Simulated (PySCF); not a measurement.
C₂H₆O, triplet, at the geometry of the source list (a higher spin typed on purpose: for a closed-shell molecule this is an excited state); CCSD/6-31G run with PySCF.

Starting point, a job that works:

PySCF was given this input:
```python
from pyscf import gto, scf, cc

mol = gto.M(
    atom='''
C     1.166400    0.054900   -0.080300
O    -0.035400    0.252900   -0.778300
C    -1.170100   -0.028400   -0.001100
H     1.269100   -0.987300    0.248000
H     1.227500    0.706800    0.800500
H     1.971500    0.299500   -0.769600
H    -1.176000   -1.074500    0.331000
H    -2.035400    0.156600   -0.633700
H    -1.217600    0.619600    0.883400
''',
    basis='6-31g',
    charge=0,
    spin=2,
    verbose=3,
)

mf = scf.UHF(mol)
mf.kernel()

mycc = cc.CCSD(mf)
mycc.kernel()
print('E(CCSD) = %.10f' % mycc.e_tot)
mf.analyze()
```

It converges to -154.02603 Eh.

Edit:
```diff
     atom='''
-C     1.166400    0.054900   -0.080300
-O    -0.035400    0.252900   -0.778300
-C    -1.170100   -0.028400   -0.001100
-H     1.269100   -0.987300    0.248000
-H     1.227500    0.706800    0.800500
-H     1.971500    0.299500   -0.769600
-H    -1.176000   -1.074500    0.331000
-H    -2.035400    0.156600   -0.633700
-H    -1.217600    0.619600    0.883400
+C     1.16640000    0.05490000   -0.08030000
+O    -0.03540000    0.25290000   -0.77830000
+C    -1.17010000   -0.02840000   -0.00110000
+H     1.26910000   -0.98730000    0.24800000
+H     1.19389500    0.34825500    0.31606000
+H     1.97150000    0.29950000   -0.76960000
+H    -1.17600000   -1.07450000    0.33100000
+H    -2.03540000    0.15660000   -0.63370000
+H    -1.21760000    0.61960000    0.88340000
 ''',
```

**Question.** What does the program do after this edit?

**Answer.** Atom 5 was placed far too close to atom 1. The run ends without an error, but with the wrong result: -153.02441 Eh against -154.02603 Eh for the correct input (628.5 kcal/mol). Signs: nuclear repulsion 88.58 Eh in place of 84.19 Eh.

Edit:
```diff
     spin=2,
+    max_memory=4,
 )
```

**Question.** Predict the outcome of the edited job.

**Answer.** max_memory was typed in GB, but PySCF reads MB. The program accepts it and gives the same energy as the correct input, -154.02603 Eh, so here the slip does no harm.

Edit:
```diff
 mycc = cc.CCSD(mf)
+mycc.max_cycle = 3
 mycc.kernel()
```

**Question.** What happens when this is run?

**Answer.** mycc.max_cycle is too small. The run doesn't converge: `UCCSD not converged`.
